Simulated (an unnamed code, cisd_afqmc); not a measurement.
System: CH3O, charge 0, doublet. CH3O (SMILES C[O], doublet).
wB97X-D3(BJ)/def2-SVP geometry:
```xyz
5

C     -0.3397    -0.3502     0.2944
O      0.4920     0.4727    -0.3984
H     -0.2435    -0.2598     1.3964
H     -1.3712    -0.0077     0.0446
H     -0.2832    -1.4128    -0.0207
```
Charge 0, spin multiplicity 2.

Total energies in cc-pVDZ, 13 correlated electrons, 2 frozen orbitals. UHF or UKS for unpaired electrons; spin-orbit terms are left out. Correlated methods leave the cores frozen. No relativity. The Monte Carlo rows (phaseless AFQMC, CISD trial, step 0.005/hartree) carry one-sigma bars that omit the constraint's bias. Outlying blocks are dropped, and bars are widened where a walk drifts. Over all cases where full CI ran beside it in this data, AFQMC minus full CI had a median of +0.1 mEh and passed +0.4 mEh in a tenth of the cases.

```
method         program         energy (Eh)  minus AFQMC/CISD (mEh)
----------  ----------  ------------------  ----------------------
HF             unnamed          -114.42904             326.6 ± 0.2
MP2            unnamed          -114.71678              38.9 ± 0.2
CCSD           unnamed          -114.74826               7.4 ± 0.2
CCSD(T)        unnamed          -114.75504               0.6 ± 0.2
AFQMC/CISD  cisd_afqmc  -114.7557 ± 0.0002                     0.0
```

The unnamed code is an electronic-structure program.
